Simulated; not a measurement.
in.yaml

```yaml
crystal:
  periodic: [false, false, false]
  atoms:
    - {symbol: B, position_ang: [0.000000, 0.000000, 0.207806]}
    - {symbol: Be, position_ang: [0.000000, 0.000000, -1.605007]}
    - {symbol: H, position_ang: [0.000000, 0.000000, 1.397201]}
basis:
  gaussian: {orbitals: cc-pVDZ}
magnetization: {spin_polarized: false}
correlation: {method: ccsdt_q, electrons: outside_noble_gas}
```

```sh
$ dft run in.yaml --threads 1 --pin off --events-out ev --progress --plain --max-ram 2393MiB
```

Q: Roughly how long does this take on 1 thread of AMD EPYC 9B45, shared host, and how much host memory?

A: 0.96 s wall and 0.11 GiB.

```
570 factors; integrals over basis functions are off by at most 1.6e-7 eV
mean field evaluation 1: about -1078.0611 eV, gradient 1.2e1 eV
mean field evaluation 2: about -1078.0888 eV, gradient 1.2e1 eV
mean field evaluation 4: about -1078.8964 eV, gradient 8.3e-1 eV
mean field evaluation 8: about -1078.9064 eV, gradient 1.6e-3 eV
mean field evaluation 16: about -1079.7729 eV, gradient 3.7e-1 eV
mean field evaluation 32: about -1078.9063 eV, gradient 7.7e-2 eV
mean field evaluation 64: about -1079.5943 eV, gradient 4.0e-6 eV
mean field evaluation 96: about -1079.5950 eV, gradient 5.7e-1 eV
mean field evaluation 128: about -1079.7715 eV, gradient 4.5e-6 eV
mean field evaluation 160: about -1079.5625 eV, gradient 1.3e0 eV
...
cycle  16  -4.76647857 eV  change   -1.7e-3 eV  update   8.0e-4
cycle  17  -4.76729032 eV  change   -8.1e-4 eV  update   3.4e-4
cycle  18  -4.76735338 eV  change   -6.3e-5 eV  update   1.3e-4
cycle  19  -4.76752408 eV  change   -1.7e-4 eV  update   6.5e-5
cycle  20  -4.76750358 eV  change    2.1e-5 eV  update   2.8e-5
cycle  21  -4.76749427 eV  change    9.3e-6 eV  update   1.6e-5
cycle  22  -4.76749281 eV  change    1.5e-6 eV  update   7.3e-6
cycle  23  -4.76749012 eV  change    2.7e-6 eV  update   3.2e-6
cycle  24  -4.76749540 eV  change   -5.3e-6 eV  update   1.3e-6
cycle  25  -4.76749556 eV  change   -1.6e-7 eV  update   4.8e-7
perturbative correction -0.02843353 eV, -0.0010449131 hartree
WARN: these amplitudes may be one of several solutions (largest doubles amplitude 1.02, level shift 0.00 eV)
Total energy: -1084.56745642 eV, -39.8571188772 hartree
```
